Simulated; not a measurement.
Breaking the N1–H2 bond in NH3 (SMILES N) (multiplicity 1 held, fragments rigid). Energies count from the point at 1.014 Å.
Geometry at that point (charge 0, multiplicity 1):
```xyz
4

N      0.0004    -0.0009     0.1116
H     -0.5856    -0.7374    -0.2646
H     -0.3489     0.8782    -0.2523
H      0.9319    -0.1345    -0.2646
```

Restricted levels (R-, RO-) in cc, def2 and unpolarised 6-31G sets keep to the state of the molecule at rest. U- levels take the lowest unrestricted solution at each point, which mixes spins at long bonds. Active spaces are followed from a long bond inwards. Full CI gives the lowest state of the spin. Levels need not reach the same state.

Cores are frozen in the correlated methods.

Run with an electronic-structure code (Gaussian orbitals).

Energies in eV.

| R (Å) | U-MP2/6-31G | U-SCS-MP2/6-31G | R-CCSDT/6-31G | CASSCF(2,2)/6-31G | FCI/6-31G |
|---|---|---|---|---|---|
| 0.811 | 1.60 | 1.60 | 1.62 | 1.58 | 1.62 |
| 0.912 | 0.33 | 0.34 | 0.35 | 0.33 | 0.35 |
| 1.014 | 0.00 | 0.00 | 0.00 | 0.00 | 0.00 |
| 1.115 | 0.16 | 0.15 | 0.14 | 0.14 | 0.14 |
| 1.216 | 0.56 | 0.55 | 0.51 | 0.52 | 0.51 |
| 1.368 | 1.36 | 1.34 | 1.25 | 1.23 | 1.24 |
| 1.520 | 2.48 | 2.47 | 1.99 | 1.95 | 1.99 |
| 1.774 | 3.82 | 3.84 | 3.02 | 2.92 | 3.01 |
| 2.027 | 4.20 | 4.22 | 3.70 | 3.54 | 3.69 |
| 2.331 | 4.33 | 4.34 | 4.10 | 3.89 | 4.09 |
| 2.737 | 4.36 | 4.38 | 4.28 | 4.05 | 4.28 |
| 3.243 | 4.37 | 4.38 | 4.33 | 4.09 | 4.33 |

Doubts at one or more of the structures used: a spin-contaminated determinant (U-MP2/6-31G, U-SCS-MP2/6-31G); a restricted determinant that unrestricted orbitals would lower (R-CCSDT/6-31G); other coupled-cluster roots lie near (R-CCSDT/6-31G); T1 above 0.05 (R-CCSDT/6-31G).

The program is a quantum-chemistry and plane-wave code.
